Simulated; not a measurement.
Geometry (Å), basis cc-pV(T+d)Z:
```xyz
5

C      0.01221    -0.07367    -1.09843
Cl    -0.00677     0.02758     0.64005
H     -0.00896     1.00453    -1.40636
H      0.96129    -0.49473    -1.43295
H     -0.91049    -0.53661    -1.45094
```

Output of a run of the program:

```
Functional definition: PBE
integrals: 0.07 GiB planned
633 factors; integrals over basis functions are off by at most 8.9e-4 eV
mean field: 0.30 GiB planned
mean field evaluation 1: about -13580.0589 eV, gradient 5.2e1 eV
mean field evaluation 2: about -13580.0542 eV, gradient 5.2e1 eV
mean field evaluation 4: about -13590.0077 eV, gradient 1.8e1 eV
mean field evaluation 8: about -13591.9082 eV, gradient 2.8e-1 eV
mean field evaluation 16: about -13591.9073 eV, gradient 6.2e-5 eV
mean field evaluation 32: about -13591.6867 eV, gradient 7.3e-1 eV
mean field evaluation 64: about -13570.2494 eV, gradient 2.6e1 eV
mean field -13591.90729363 eV, -499.4933801152 hartree, gradient 3.1e-6 eV, S^2 0.752409; 6 other end points of the search recorded, 0 dependent functions left out
6 core orbitals not correlated
reference -13571.35307526 eV, -498.7380265223 hartree; 7, 6 occupied and 98, 99 virtual orbitals, 633 factors
Total energy: -13587.95521932 eV, -499.3481440632 hartree
```

Task: Write an input that produces this run.

Result: One answer among several that fit: 
```yaml
crystal:
  periodic: [false, false, false]
  atoms:
    - {symbol: C, position_ang: [0.01220741, -0.07367186, -1.09843497]}
    - {symbol: Cl, position_ang: [-0.00676974, 0.02757824, 0.64005061]}
    - {symbol: H, position_ang: [-0.00895604, 1.00453448, -1.40635815]}
    - {symbol: H, position_ang: [0.96129142, -0.49472735, -1.43294956]}
    - {symbol: H, position_ang: [-0.91049423, -0.53660614, -1.45094277]}
basis:
  gaussian:
    orbitals: cc-pV_T+d_Z.json
hamiltonian:
  xc: pbe
total_charge: 1
magnetization: {spin_polarized: true, initial_magnetization: 1}
correlation: {method: rpa, electrons: outside_noble_gas}
``` A basis named .json is the Basis Set Exchange file of that set.

Keys are those of the program.
